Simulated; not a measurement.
For Zr (ω phase, three atoms per cell, P6/mmm, No. 191), PBE (PAW) gives:

- lattice parameter a: 5.047 Å
- c axis length: 3.145 Å

**Question.** What does r²SCAN (PAW) give for the same quantities?

**Answer.** 
- lattice constant a: 5.042 Å (falls by 0.1 %)
- lattice parameter c: 3.155 Å (goes up by 0.3 %)

Changes are worked out from the printed values.

Unless a cell is named, each level is at its own relaxed cell (PBE 23.13, r²SCAN 23.15 Å³/atom).

The program's density-functional and Hartree–Fock values are scalar-relativistic unless marked +SOC, with PAW data made under PBE.

The ω phase is zirconium's high-pressure form; at ambient conditions the metal is hcp.
